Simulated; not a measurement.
in.yaml

```yaml
crystal:
  periodic: [false, false, false]
  atoms:
    - {symbol: Si, position_ang: [0.000000, -0.035961, 1.165412]}
    - {symbol: Al, position_ang: [0.000000, -0.011793, -1.224879]}
    - {symbol: H, position_ang: [0.000000, 1.317723, 0.315431]}
basis:
  gaussian: {orbitals: def2-SVP}
magnetization: {spin_polarized: true, initial_magnetization: 2}
correlation: {method: bccd, electrons: valence}
scf: {omitted_lower_state_checks: [cluster_reference]}
output: {forces: true}
```

```sh
$ dft run in.yaml --threads 1 --pin off --events-out ev --progress --plain --max-ram 2393MiB
```

Log:

```
these checks for a lower state are left out or cut short: cluster_reference
377 factors; integrals over basis functions are off by at most 1.2e-3 eV
mean field evaluation 1: about -14453.5135 eV, gradient 5.8e0 eV
mean field evaluation 2: about -14453.5154 eV, gradient 5.8e0 eV
mean field evaluation 4: about -14454.0914 eV, gradient 1.2e0 eV
mean field evaluation 8: about -14454.1504 eV, gradient 7.6e-2 eV
mean field evaluation 16: about -14454.1503 eV, gradient 2.0e-1 eV
mean field -14454.15095376 eV, -531.1802501754 hartree, gradient 7.5e-6 eV, S^2 2.078071; 2 other end points of the search recorded, 0 dependent functions left out
10 core orbitals not correlated: weight in the atoms' cores, before any rotation towards them, 1.000 or more for the frozen orbitals, at most 0.000 for the correlated occupied ones
reference -14454.15095376 eV, -531.1802501754 hartree; 5, 3 occupied and 26, 28 virtual orbitals, 377 factors
second order -3.14516372 eV of doubles, -0.00000000 eV of singles
cycle   1  -3.76109045 eV  change   -6.2e-1 eV  update   8.8e-2
cycle   2  -4.04568741 eV  change   -2.8e-1 eV  update   4.3e-2
cycle   3  -4.07337990 eV  change   -2.8e-2 eV  update   2.1e-2
cycle   4  -4.06566548 eV  change    7.7e-3 eV  update   1.1e-2
cycle   5  -4.06462589 eV  change    1.0e-3 eV  update   5.5e-3
cycle   6  -4.06258105 eV  change    2.0e-3 eV  update   2.6e-3
cycle   7  -4.06257643 eV  change    4.6e-6 eV  update   1.3e-3
cycle   8  -4.06303832 eV  change   -4.6e-4 eV  update   6.4e-4
cycle   9  -4.06237933 eV  change    6.6e-4 eV  update   2.9e-4
cycle  10  -4.06249443 eV  change   -1.2e-4 eV  update   1.4e-4
cycle  11  -4.06246238 eV  change    3.2e-5 eV  update   7.1e-5
cycle  12  -4.06245479 eV  change    7.6e-6 eV  update   3.3e-5
cycle  13  -4.06243418 eV  change    2.1e-5 eV  update   1.6e-5
cycle  14  -4.06243423 eV  change   -5.5e-8 eV  update   7.0e-6
cycle  15  -4.06243824 eV  change   -4.0e-6 eV  update   3.2e-6
cycle  16  -4.06243846 eV  change   -2.3e-7 eV  update   1.1e-6
cycle  17  -4.06243849 eV  change   -2.2e-8 eV  update   4.7e-7
the calculation of the forces begins
Total energy: -14458.21339225 eV, -531.3295420362 hartree
Atom 0 at     0.000000    -0.035961     1.165412 Å, force     0.000000     0.025604     0.118768 eV/Å
Atom 1 at     0.000000    -0.011793    -1.224879 Å, force    -0.000000     0.039575    -0.091445 eV/Å
Atom 2 at     0.000000     1.317723     0.315431 Å, force     0.000000    -0.065180    -0.027323 eV/Å
Dipole moment:     0.000000     0.014911    -0.250714 e Å
Checks for a lower state left out: cluster_reference
```

Forces (eV/Å):
```
Si   0.000  0.026  0.119
Al   0.000  0.040 -0.091
H    0.000 -0.065 -0.027
```

Ran on 1 thread of Arm Neoverse V1, shared host: 1.8 s wall, 0.12 GiB peak host memory.
